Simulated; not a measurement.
Species: C$_{4}$H$_{6}$, SMILES `C=C1CC1` (charge 0, multiplicity 1).

Problem. Give a relaxed geometry from CAM-B3LYP-D3(BJ)/def2-TZVP run with an electronic-structure code.

Solution. The end point of this relaxation (methylenecyclopropane is rigid, with a single conformer; the atoms follow the SMILES, hydrogens last).
Cartesian coordinates (Å) in one orientation:
```xyz
10

C      1.625    -0.113     0.369
C      0.350    -0.024     0.080
C     -0.797     0.821    -0.229
C     -0.919    -0.701    -0.160
H      2.098    -1.073     0.535
H      2.246     0.770     0.452
H     -1.247     1.399     0.569
H     -0.852     1.287    -1.205
H     -1.054    -1.238    -1.091
H     -1.449    -1.126     0.683
```
